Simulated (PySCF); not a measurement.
# SCS-MP2/cc-pVTZ run of CHO+ (SMILES C#[O+])

What is the vertical singlet–triplet gap of CHO+ at SCS-MP2/cc-pVTZ? Input form: a Python script.

Program for the calculation: PySCF 2.14.0.

4 further runs of the same task are left out: 1 that didn't finish, 3 set aside as unsound or not needed.

## 1. Starting point

The species is CHO+ (3 atoms), meant as a singlet with charge +1. As SMILES, `C#[O+]`. The shape is that of a GFN2-xTB optimisation.

Bond lengths: C1–O2 1.091 Å, C1–H3 1.098 Å. Angles: O2–C1–H3 179.9°.

## 2. A single-point energy at SCS-MP2/cc-pVTZ

calc.py

```python
from pyscf import gto, mp

system = gto.M(
    atom=[
    ('C', (0.000660, 0.002380, 0.000800)),
    ('O', (0.164200, 1.060720, 0.207090)),
    ('H', (-0.164860, -1.063100, -0.207890)),
],
    basis='cc-pvtz',
    verbose=3,
    max_memory=1860,
    charge=1,
)

mf = system.RHF()
mf.conv_tol = 1e-10
mf.kernel()
if not mf.converged:
    mf = mf.newton().run(mf.mo_coeff, mf.mo_occ)

pt = mp.MP2(mf, frozen=2).run()
e_tot = mf.e_tot + 1.2 * pt.e_corr_os + pt.e_corr_ss / 3
print('E = %.10f Eh' % e_tot)
```

Launch:

```console
$ OMP_NUM_THREADS=1 python calc.py
```

Standard output:

```text
converged SCF energy = -113.012255945144
E(RMP2) = -113.373008745728  E_corr = -0.360752800583712
E(SCS-RMP2) = -113.367676500128  E_corr = -0.355420554984502
E = -113.3676765001 Eh
```

It took 1.4 s on 1 thread of Arm Neoverse V1, shared host; peak memory 0.15 GiB.

## 3. The triplet

geometry.xyz

```xyz
3

C      0.000660     0.002380     0.000800
O      0.164200     1.060720     0.207090
H     -0.164860    -1.063100    -0.207890
```

input.py

```python
from pyscf import gto, scf, mp

mol = gto.M(
    atom='geometry.xyz',
    spin=2,
    verbose=4,
    charge=1,
    max_memory=1860,
    basis='cc-pvtz',
)

hf = scf.UHF(mol)
hf.conv_tol = 1e-10
hf.kernel()
if not hf.converged:
    hf = hf.newton().run(hf.mo_coeff, hf.mo_occ)

pt = mp.MP2(hf, frozen=2).run()
e_tot = hf.e_tot + 1.2 * pt.e_corr_os + pt.e_corr_ss / 3
print(f'total energy: {e_tot:.8f} hartree')
```

Launch:

```console
$ OMP_NUM_THREADS=1 python input.py
```

Standard output:

```text
PySCF version 2.14.0

[INPUT] num. atoms = 3
[INPUT] num. electrons = 14
[INPUT] charge = 1
[INPUT] spin (= nelec alpha-beta = 2S) = 2
[INPUT] symmetry False subgroup None
[INPUT] Mole.unit = angstrom
[INPUT] Symbol           X                Y                Z      unit          X                Y                Z       unit  Magmom
[INPUT]  1 C      0.000660000000   0.002380000000   0.000800000000 AA    0.001247219242   0.004497548176   0.001511780900 Bohr   0.0
[INPUT]  2 O      0.164200000000   1.060720000000   0.207090000000 AA    0.310293029654   2.004470294849   0.391343383136 Bohr   0.0
[INPUT]  3 H     -0.164860000000  -1.063100000000  -0.207890000000 AA   -0.311540248896  -2.008967843025  -0.392855164036 Bohr   0.0

nuclear repulsion = 28.1156751323038
number of shells = 24
number of NR pGTOs = 100
number of NR cGTOs = 74
basis = cc-pvtz
ecp = {}

[... 18 lines left out ...]
[... the frontier-level lines of each cycle are left out ...]
[... 1 line left out ...]
[... 1 line left out ...]
[... 62 lines left out ...]
converged SCF energy = -112.760386745298  <S^2> = 2.0196249  2S+1 = 3.0130548
[... 1 line left out ...]
******** <class 'pyscf.mp.ump2.UMP2'> ********
nocc = (np.int64(6), np.int64(4)), nmo = (72, 72)
frozen orbitals 2
E(UMP2) = -113.032468309077  E_corr = -0.272081563779415
E(SCS-UMP2) = -113.031175937676  E_corr = -0.270789192377728
E_corr(same-spin) = -0.0642792509510428
E_corr(oppo-spin) = -0.207802312828372
total energy: -113.03117594 hartree
```

Wall time 2 s (1 thread of Arm Neoverse V1, shared host); peak memory 0.15 GiB.

## 4. Outcome

Level: SCS-MP2/cc-pVTZ, 2 core orbitals frozen.

```
                                                           quantity          value
                                              singlet: total energy  -113.36768 Eh
                       singlet: HOMO energy (Hartree–Fock orbitals)      -26.91 eV
                       singlet: LUMO energy (Hartree–Fock orbitals)       -5.19 eV
                     singlet: HOMO–LUMO gap (Hartree–Fock orbitals)       21.72 eV
               singlet: correlation energy (2 core orbitals frozen)     -355.4 mEh
                                              triplet: total energy  -113.03118 Eh
triplet: HOMO energy (Hartree–Fock orbitals) (highest over α and β)      -19.11 eV
 triplet: LUMO energy (Hartree–Fock orbitals) (lowest over α and β)      -11.08 eV
               triplet: correlation energy (2 core orbitals frozen)     -270.8 mEh
                         triplet: ⟨S²⟩ of the reference determinant          2.020
                   vertical energy of the triplet above the singlet       9.157 eV
```

What this shows: At this shape the triplet lies 9.16 eV (211 kcal/mol) above the singlet.
